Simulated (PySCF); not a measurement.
Homolysis of 1-chloro-2-fluoroethane, bond by bond

Molecule: 1-chloro-2-fluoroethane, `FCCCl` (C2H4ClF). Non-hydrogen atoms are numbered in `[F:1][CH2:2][CH2:3][Cl:4]`.

Computed at M06-2X/def2-TZVP // PBE0-D3(BJ)/def2-SVP with PySCF (density fitting, grid level 3). Zero-point and thermal terms (298.15 K, 1 bar) come from unscaled PBE0-D3(BJ)/def2-SVP harmonic frequencies, with soft modes damped to free rotors in the entropy.

| bond | r / Å | radicals | BDE(298 K) / eV | BDFE / eV | D₀ / eV | Dₑ / eV |
| --- | --- | --- | --- | --- | --- | --- |
| C3–Cl4 | 1.779 | `[CH2]CF` + Cl• | 3.68 | 3.23 | 3.63 | 3.82 |
| C2–C3 | 1.512 | `[CH2]F` + `[CH2]Cl` | 3.89 | 3.31 | 3.81 | 4.15 |
| C2–H | 1.103 | `F[CH]CCl` + H• | 4.18 | 3.80 | 4.11 | 4.50 |
| C3–H | 1.098 | `FC[CH]Cl` + H• | 4.25 | 3.86 | 4.17 | 4.57 |
| F1–C2 | 1.369 | F• + `[CH2]CCl` | 4.82 | 4.36 | 4.77 | 4.98 |

Homolysis to relaxed radicals in the gas phase; the table need not hold every single bond outside rings.

Lowest value: C3–Cl4 (3.68 eV); strongest: F1–C2 (4.82 eV).

Note: spin-orbit coupling is left out of the energies, which matters for open shells on the heavier atoms; the order of C2–H and C3–H is undecided: the gaps lie inside the method's error (some 10 kJ/mol, one structure a species); in free energy C3–Cl4 and C2–C3 (by 7.9 kJ/mol) differ by less than the method's error (some 10 kJ/mol), so that order is undecided.

Cost: the PySCF run behind this (8 atoms in its input) needed 8 min of wall time on one thread of Intel Xeon Platinum 8581C, with a peak memory of 0.34 GiB. The host was shared, so the time is rough.
